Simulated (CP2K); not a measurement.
**C2H5O− (SMILES [CH2-]OC): GFN1-xTB**

What is the energy change on altering one bond length of C2H5O− at GFN1-xTB? 

Program for the calculation: CP2K 2026.2.

1 further run of the same task is left out (it didn't finish).

## Step 1: The system as given

The species is C2H5O− (8 atoms), meant as a singlet with charge -1. SMILES: `[CH2-]OC`. Geometry: relaxed at GFN2-xTB. This is one conformer, not always the lowest.

Bond lengths: C1–O2 1.534 Å, O2–C3 1.369 Å, C1–H4 1.136 Å, C1–H5 1.136 Å, C3–H6 1.109 Å, C3–H7 1.105 Å, C3–H8 1.110 Å. Angles: C1–O2–C3 109.9°, O2–C1–H4 101.9°, O2–C1–H5 101.9°, O2–C3–H6 112.8°, O2–C3–H7 108.7°, O2–C3–H8 112.9°, H4–C1–H5 102.4°, H6–C3–H7 107.8°, H6–C3–H8 106.5°, H7–C3–H8 107.8°.

## Step 2: A single-point energy at GFN1-xTB

The input, molecule.xyz:

```xyz
8

C     -1.059290     0.709970    -0.412560
O      0.250020    -0.051170    -0.658390
C      0.738580    -0.533880     0.525560
H     -1.761400     0.212530    -1.154410
H     -0.846530     1.708590    -0.911070
H      0.949500     0.267150     1.262520
H      1.684770    -1.069560     0.327350
H      0.044350    -1.243620     1.021010
```

The input, gas.inp:

```
&GLOBAL
  PROJECT gas
  RUN_TYPE ENERGY
  PRINT_LEVEL MEDIUM
&END
&FORCE_EVAL
  METHOD QUICKSTEP
  &DFT
    CHARGE -1
    &QS
      METHOD XTB
      EPS_DEFAULT 1.0E-10
      &XTB
        GFN_TYPE TBLITE
        &TBLITE
          METHOD GFN1
        &END
        CHECK_ATOMIC_CHARGES F
      &END
    &END
    &POISSON
      PERIODIC NONE
      POISSON_SOLVER ANALYTIC
    &END
    &SCF
      SCF_GUESS ATOMIC
      EPS_SCF 1.0E-07
      MAX_SCF 150
      ADDED_MOS 4
      &DIAGONALIZATION
        ALGORITHM STANDARD
      &END
      &MIXING
        METHOD DIRECT_P_MIXING
        ALPHA 0.4
      &END
      &SMEAR ON
        METHOD FERMI_DIRAC
        ELECTRONIC_TEMPERATURE [K] 300
      &END
    &END
    &PRINT
      &MOMENTS
        PERIODIC F
        REFERENCE COM
        MAX_MOMENT 1
      &END
      &MO ON
        ENERGIES T
        OCCUPATION_NUMBERS T
        NDIGITS 6
        &EACH
          QS_SCF 0
        &END
        ADD_LAST NUMERIC
      &END
      &HIRSHFELD OFF
      &END
    &END
  &END
  &SUBSYS
    &CELL
      ABC 11.4 11 10.4
      PERIODIC NONE
    &END
    &TOPOLOGY
      COORD_FILE_NAME molecule.xyz
      COORD_FILE_FORMAT XYZ
      &CENTER_COORDINATES
      &END
    &END
  &END
&END
```

On the command line:

```
OMP_NUM_THREADS=1 cp2k.psmp -i gas.inp > gas.out 2>&1
```

The program printed:

```text
CP2K| version string:                                       CP2K version 2026.2
[...]
 GLOBAL| Method name                                                        CP2K
[...]
 GLOBAL| Run type                                                         ENERGY
[...]
                             - Atoms:                                          8
[...]
                             - Spherical basis functions:                     22
[...]
 Number of electrons:                                                         20
[...]
  *** SCF run converged in    12 steps ***
[...]
  Fermi energy:                                                 0.03775930305603
[...]
 TB_DIPOLE| Moment [Debye]          2.20825607      -1.66942204       2.04723879
 TB_DIPOLE| Derivative [a.u.]       0.00000000       0.00000000       0.00000000
[...]
 ENERGY| Total FORCE_EVAL ( QS ) energy [hartree]            -11.726269187260254
[...]
```

Run time: 0.44 s. Hardware: 1 thread of Arm Neoverse N1, shared host; peak memory 0.14 GiB.

## Step 3: The distorted shape

The input, molecule.xyz:

```xyz
8

C     -1.101482     0.549733    -0.559981
O      0.207828    -0.211407    -0.805811
C      0.696388    -0.694117     0.378139
H     -1.803592     0.052293    -1.301831
H     -0.888722     1.548353    -1.058491
H      0.949500     0.267150     1.262520
H      1.642578    -1.229797     0.179929
H      0.002158    -1.403857     0.873589
```

The input, gas.inp:

```
&GLOBAL
    PROJECT gas
    RUN_TYPE ENERGY
    PRINT_LEVEL MEDIUM
&END GLOBAL

&FORCE_EVAL
    METHOD Quickstep
    &DFT
        CHARGE -1
        &QS
            METHOD XTB
            EPS_DEFAULT 1.0E-10
            &XTB
                GFN_TYPE TBLITE
                &TBLITE
                    METHOD GFN1
                &END TBLITE
                CHECK_ATOMIC_CHARGES F
            &END XTB
        &END QS
        &POISSON
            PERIODIC NONE
            POISSON_SOLVER ANALYTIC
        &END POISSON
        &SCF
            SCF_GUESS ATOMIC
            EPS_SCF 1.0E-07
            MAX_SCF 150
            ADDED_MOS 4
            &DIAGONALIZATION
                ALGORITHM STANDARD
            &END DIAGONALIZATION
            &MIXING
                METHOD DIRECT_P_MIXING
                ALPHA 0.4
            &END MIXING
            &SMEAR ON
                METHOD FERMI_DIRAC
                ELECTRONIC_TEMPERATURE [K] 300
            &END SMEAR
        &END SCF
        &PRINT
            &MOMENTS
                PERIODIC F
                REFERENCE COM
                MAX_MOMENT 1
            &END MOMENTS
            &MO ON
                ENERGIES T
                OCCUPATION_NUMBERS T
                NDIGITS 6
                &EACH
                    QS_SCF 0
                &END EACH
                ADD_LAST NUMERIC
            &END MO
            &HIRSHFELD OFF
            &END HIRSHFELD
        &END PRINT
    &END DFT
    &SUBSYS
        &CELL
            ABC 11.4 11 10.6
            PERIODIC NONE
        &END CELL
        &TOPOLOGY
            COORD_FILE_NAME molecule.xyz
            COORD_FILE_FORMAT XYZ
            &CENTER_COORDINATES
            &END CENTER_COORDINATES
        &END TOPOLOGY
    &END SUBSYS
&END FORCE_EVAL
```

On the command line:

```
OMP_NUM_THREADS=1 cp2k.psmp -i gas.inp -o gas.out
```

The program printed:

```text
CP2K| version string:                                       CP2K version 2026.2
[...]
 GLOBAL| Method name                                                        CP2K
[...]
 GLOBAL| Run type                                                         ENERGY
[...]
                             - Atoms:                                          8
[...]
                             - Spherical basis functions:                     22
[...]
 Number of electrons:                                                         20
[...]
  *** SCF run converged in    12 steps ***
[...]
  Fermi energy:                                                 0.03212724890054
[...]
 TB_DIPOLE| Moment [Debye]          2.07855152      -1.85199703       1.74235850
 TB_DIPOLE| Derivative [a.u.]       0.00000000       0.00000000       0.00000000
[...]
 ENERGY| Total FORCE_EVAL ( QS ) energy [hartree]            -11.709936327133375
[...]
```

It took 0.42 s on 1 thread of Arm Neoverse N1, shared host; peak memory 0.14 GiB.

## Step 4: Outcome

Level: GFN1-xTB.

| quantity | value |
| --- | --- |
| first shape: total energy | -11.72627 Eh |
| first shape: HOMO energy | -1.83 eV |
| first shape: LUMO energy | 1.92 eV |
| first shape: HOMO–LUMO gap | 3.75 eV |
| distorted shape: total energy | -11.70994 Eh |
| distorted shape: HOMO energy | -1.90 eV |
| distorted shape: LUMO energy | 1.77 eV |
| distorted shape: HOMO–LUMO gap | 3.67 eV |
| energy change with the C3–H6 bond stretched from 1.109 to 1.330 Å | 0.444 eV |

With the C3–H6 bond stretched from 1.109 to 1.330 Å the energy rises by 0.44 eV (42.9 kJ/mol). The first shape isn't relaxed at this level, so the change isn't measured from a minimum.
